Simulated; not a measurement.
A run for the program: R-B3LYP/def2-TZVPPD on H2S (SMILES S) with ghost functions, monomers drawn apart or pushed together. Files ending in .json are basis or fitting sets from the Basis Set Exchange.

Input:
```yaml
crystal:
  periodic: [false, false, false]
  atoms:
    - {symbol: S, position_ang: [-0.23344105, -0.23086733, -0.08260392]}
    - {symbol: H, position_ang: [0.58208655, 0.81659205, 0.11794158]}
    - {symbol: H, position_ang: [-1.30168883, 0.43315143, 0.38675016]}
basis:
  gaussian:
    orbitals: def2-TZVPPD.json
    ghost_atoms:
      - {symbol: Se, position_ang: [0.35507057, 0.28467062, 5.01545458]}
      - {symbol: H, position_ang: [0.57212401, 0.05481218, 6.45421041]}
      - {symbol: H, position_ang: [0.56556653, -1.13459607, 4.70689584]}
hamiltonian:
  xc: {name: B3LYP}
scf: {lower_state_search: off}
```

It printed:

```
WARN dft: RAYON_NUM_THREADS=1 ignored (pool sized by the plan → 1); use --threads N
Functional definition: B3LYP
these checks for a lower state are left out or cut short: stability, starts, cluster_reference, orbital_swaps, neighbouring_geometries, increment
integrals: 0.08 GiB planned
981 factors; their error is unknown
mean field: 0.61 GiB planned
mean field evaluation 1: about -10868.4322 eV, gradient 1.4e1 eV
mean field evaluation 2: about -10868.5320 eV, gradient 1.4e1 eV
mean field evaluation 4: about -10868.9711 eV, gradient 4.5e-1 eV
mean field evaluation 8: about -10868.9899 eV, gradient 2.0e-3 eV
mean field -10868.98985118 eV, -399.4280097650 hartree, gradient 5.1e-6 eV, S^2 0.000000; 0 other end points of the search recorded, 0 dependent functions left out
reference -10868.99007834 eV, -399.4280181131 hartree; 9, 9 occupied and 167, 167 virtual orbitals, 981 factors
Total energy: -10868.99007834 eV, -399.4280181131 hartree
Checks for a lower state left out: stability, starts, cluster_reference, orbital_swaps, neighbouring_geometries, increment
```

The calculation finished and met its thresholds.

Cost: around 1.1 core-seconds (rough).
